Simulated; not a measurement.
Results of BLYP (plane waves, PAW) for chalcopyrite AgGaS2.

The run printed, among other lines:

```
Relaxation: its limit of steps is 80 (relax.max_steps)
Crystal: 8 atoms, lattice volume = 181.125 Å³
Basis set: ecut = 520 eV, 4923 PW (Γ), exchange–correlation on 108×108×108 points (8 copies of the dense FFT grid, shifted against one another)
Bands: 53, of which v1, the nominal top of the filled ones, is band 44 counted from 1 (43 counted from 0)
Symmetry: 8 space group operations
Space group: I-42d (ITA 122), of the structure as read, at distance tolerance 5.7e-5 Å
k-points: 59 of 512 (time reversal used)
Functional: x = b88, c = lyp
SCF iter   1: F=—  HF=-26428.151514 eV  |F-HF|=—  |Δ(HF+E_count)|=         —  Δρ=6.15e-3  dr2=7.89e-2
SCF iter   2: F=—  HF=-26428.129634 eV  |F-HF|=—  |Δ(HF+E_count)|=   2.19e-2  Δρ=2.54e-3  dr2=1.29e-2
  ...
SCF 1 converged in 8 iterations: F = -26428.125270 eV  dr2 = 1.03e-8
Crystal: 8 atoms, lattice volume = 181.125 Å³
Basis set: ecut = 520 eV, 4955 PW (Γ), exchange–correlation on 108×108×108 points (8 copies of the dense FFT grid, shifted against one another)
Initial density: handed on by an earlier stage of this run
SCF 2 converged in 4 iterations: F = -26428.127414 eV  dr2 = 3.67e-7
Crystal: 8 atoms, lattice volume = 181.125 Å³
SCF 3 converged in 5 iterations: F = -26428.127551 eV  dr2 = 3.49e-9
Crystal: 8 atoms, lattice volume = 181.125 Å³
SCF iter   5: F=—  HF=-26428.127552 eV  |F-HF|=—  |Δ(HF+E_count)|=   2.84e-9  Δρ=2.56e-7  dr2=5.50e-11
SCF iter   6: F=-26428.127552 eV  HF=-26428.127552 eV  |F-HF|=9.09e-11  |Δ(HF+E_count)|=   3.53e-9  Δρ=8.20e-8  dr2=1.02e-11
SCF 4 converged in 6 iterations: F = -26428.127552 eV  dr2 = 1.02e-11
SCF converged after 6 iterations
Free energy (F): -26428.127552 eV
Internal energy: -26428.127552 eV  (E = F + TS)
E sigma→0 (E₀):  -26428.127552 eV
Fermi energy:    7.319642 eV
--- Forces (eV/Å), atoms counted from 1 ---
  atom   1  Ga     0.00000000    -0.00000000     0.00000000
  atom   2  Ga     0.00000000     0.00000000     0.00000000
  atom   3  Ag     0.00000000     0.00000000     0.00000000
  atom   4  Ag     0.00000000    -0.00000000     0.00000000
  atom   5  S      0.00061124    -0.00000000     0.00000000
  atom   6  S     -0.00000000    -0.00061124     0.00000000
  atom   7  S     -0.00061124     0.00000000    -0.00000000
  atom   8  S     -0.00000000     0.00061124    -0.00000000
--- Stress (GPa, compression-positive) ---
        2.287858      -0.000000       0.000000
        0.000000       2.287858       0.000000
       -0.000000       0.000000       2.294169
  P = ⅓ Tr σ = 2.2900 GPa (22.900 kbar)
```

Task: Write an input file that could have produced this run (the log leaves some choices open).

Result: Several could match; the one computed here: 
Input:
```yaml
crystal:
  lattice:
    - [-2.9104635353, 2.9104635353, 5.3455677155]
    - [2.9104635353, -2.9104635353, 5.3455677155]
    - [2.9104635353, 2.9104635353, -5.3455677155]
  atoms:
    - { symbol: Ga, position: [0.5, 0.5, 0.0] }
    - { symbol: Ga, position: [0.25, 0.75, 0.5] }
    - { symbol: Ag, position: [0.0, 0.0, 0.0] }
    - { symbol: Ag, position: [0.75, 0.25, 0.5] }
    - { symbol: S, position: [0.875, 0.8352991755, 0.4602991755] }
    - { symbol: S, position: [0.1647008245, 0.625, 0.0397008245] }
    - { symbol: S, position: [0.375, 0.4147008245, 0.5397008245] }
    - { symbol: S, position: [0.5852991755, 0.125, 0.9602991755] }
basis:
  ecutwfc: 520
  ecutrho_ratio: 4
  xc_grid: 2
kpoints:
  mp_grid: { grid: [8, 8, 8] }
hamiltonian:
  xc: blyp
  dispersion: none
  pseudopotentials: { kind: paw }
scf:
  occupations: { method: fermi_dirac, width: 0.01 }
output:
  forces: true
  stress: true
  eigenvalues: true
relax:
  f_tol: 0.004
  escape_saddle: false
  max_steps: 80
  cell: { stress_tol: 0.02, fix: [volume] }
```

The cell is one volume of an energy–volume scan, off the minimum.

The PAW data were made under PBE.

The program is an electronic-structure code.
